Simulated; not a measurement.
Cost and result for the atomization energy of C8H18 (`CC(C)C(C)C(C)C`) (26 atoms, 25 bonds).

Cartesian coordinates in Å:
```
C 1.434 1.318 1.325
C 0.328 0.279 1.441
C -0.997 0.947 1.796
C 0.302 -0.690 0.239
C -0.829 -1.703 0.373
C 0.381 -0.050 -1.161
C 0.620 -1.112 -2.229
C -0.808 0.818 -1.556
H 1.210 2.061 0.555
H 2.394 0.857 1.075
H 1.558 1.856 2.269
H 0.580 -0.360 2.298
H -1.316 1.669 1.043
H -0.895 1.489 2.740
H -1.801 0.220 1.923
H 1.239 -1.257 0.329
H -1.808 -1.258 0.184
H -0.850 -2.121 1.383
H -0.706 -2.536 -0.321
H 1.267 0.595 -1.157
H 0.867 -0.646 -3.187
H 1.445 -1.776 -1.957
H -0.268 -1.730 -2.389
H -1.753 0.274 -1.473
H -0.886 1.719 -0.947
H -0.710 1.137 -2.597
```

The species carries charge 0 and has multiplicity 1. All single points use the PBE0-D4/def2-TZVP geometry. It is one conformer, not always the lowest. Program: an electronic-structure code. All runs use 6 threads of an AMD EPYC 7R13 on a shared host and a share of an NVIDIA H100 80 GB. Times are those of one run each, without the atoms' runs, and a repeat can differ threefold. Electronic energies, without spin–orbit coupling; frozen cores. CCSD(T)/CBS adds CCSD(T) − MP2 in def2-TZVPP to the MP2 limit, and its time is that of the two runs behind it. T1 = 0.009. B3LYP takes the VWN-RPA correlation (the form of Gaussian; ORCA's B3LYP/G).

CCSD(T)/CBS is a level of theory with its own doubt, some kJ/mol a heavy atom from the limit and from the frozen cores, so smaller differences don't rank the functionals.

```
                             level  functions  wall time
   PBE-D4/def2-TZVPP (with forces)        500      2.1 s
                 B2PLYP/def2-TZVPP        500      3.1 s
  ωB97M-V/def2-TZVPP (with forces)        500      4.2 s
                PBE0-D4/def2-TZVPP        500      4.5 s
 B3LYP-D4/def2-TZVPP (with forces)        500      4.8 s
r2SCAN-D4/def2-TZVPP (with forces)        500      5.5 s
                ωB97X-V/def2-TZVPP        500      5.5 s
                    MP2/def2-QZVPP        996      5.5 s
                CCSD(T)/def2-TZVPP        500       27 s
                 CCSD(T)/CBS(def2)          –       33 s
```

Question: What atomization energy does each give, and how far from CCSD(T)/CBS? (Best estimate.)

Answer: Computed: 
```tsv
level	atomization (kJ/mol)	difference from CCSD(T)/CBS	per bond
PBE-D4/def2-TZVPP (with forces)	10528.3	163.3	6.5
B2PLYP/def2-TZVPP	10258.2	-106.8	-4.3
ωB97M-V/def2-TZVPP (with forces)	10390.2	25.2	1.0
PBE0-D4/def2-TZVPP	10435.4	70.4	2.8
B3LYP-D4/def2-TZVPP (with forces)	10369.6	4.6	0.2
r2SCAN-D4/def2-TZVPP (with forces)	10380.8	15.8	0.6
ωB97X-V/def2-TZVPP	10375.5	10.5	0.4
MP2/def2-QZVPP	10361.0	-4.0	-0.2
CCSD(T)/def2-TZVPP	10161.9	-203.1	-8.1
CCSD(T)/CBS(def2)	10365.0	0.0	0.0
```

From PBE to PBE0 (25 % exact exchange), in def2-TZVPP and without D4, the atomization energy moves by −83.7 kJ/mol: exact exchange takes away binding that semilocal exchange gives to molecules. In def2-TZVPP, CCSD(T) changes the Hartree–Fock value by +2282.4 kJ/mol (the triples alone add +116.6 kJ/mol) and MP2 changes it by +2362.7 kJ/mol; breaking electron pairs costs correlation energy, which Hartree–Fock lacks. The D4 term adds +98.2 kJ/mol with B3LYP and +53.7 kJ/mol with PBE0; it sums over pairs of atoms, weighted by their polarisabilities, and B3LYP, whose exchange is more repulsive, gets the larger term.
